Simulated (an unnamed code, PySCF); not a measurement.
Noncovalent pair: NH3 (SMILES N) (first 4 atoms) with NH3 (SMILES N); geometry from B3LYP-D3(BJ)/def2-TZVP, rigid monomers moved along the line of their centres of mass till H2···N5 is 4.03 Å.
(charge 0, multiplicity 1):
```xyz
8

N     -0.20289    -0.03620     0.25073
H      0.01979     0.13166     1.23083
H      0.61316    -0.45502    -0.18130
H     -0.33971     0.86602    -0.19109
N     -0.05476     0.10601     5.25585
H     -0.87731    -0.48420     5.19892
H      0.64488    -0.39552     5.79082
H     -0.30787     0.93312     5.78412
```

Interaction energies are E(AB) − E(A) − E(B) at the monomers' geometry in the complex; basis-set methods are counterpoise corrected. Rows marked so take none.

Frozen-core correlation. CBS: X⁻³ extrapolation of the correlation energy, Hartree–Fock from the larger set. Rows in 6-31G* carry no dispersion term and start afresh at each structure (6-31G* with six Cartesian d functions).

Programs: the unnamed code with Gaussian orbitals; PySCF for 6-31G* rows.

Task: What interaction energy does HF/6-31G* (no counterpoise) give?

Result: -0.8 kcal/mol
